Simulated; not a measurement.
## Rock-salt SrSe

These are PBE (PAW) values and carry that method's errors.

Numerical settings: plane-wave cutoff 500 eV, 6×6×1 k mesh (along the axes of the cell as run), gaussian smearing 0.02 eV, scalar-relativistic PAW data made under PBE.

Cell: relaxed at this level.

- surface energy of the (100) face = 0.34 J/m²
- ionisation potential of the slab = 4.57 eV

The slab of 8 atoms is relaxed and unreconstructed.

The computed numbers hold no vibrational or temperature effects.

It cost about 2.1 core-minutes (a rough figure) of CPU time.
